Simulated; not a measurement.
Input for the program: R-wB97X-V/def2-TZVPPD on CHN (SMILES C#N). Files ending in .json are basis or fitting sets from the Basis Set Exchange.

Input:
```yaml
crystal:
  periodic: [false, false, false]
  atoms:
    - {symbol: C, position_ang: [0.31092880, 1.14180635, 3.10604099]}
    - {symbol: N, position_ang: [0.20450529, 0.51457408, 2.15693987]}
    - {symbol: H, position_ang: [0.41038558, 1.72779514, 3.99264252]}
basis:
  gaussian:
    orbitals: def2-TZVPPD.json
hamiltonian:
  xc: {name: wB97X-V}
scf: {lower_state_search: off}
```

Predict the final total energy.

-93.4301 hartree.
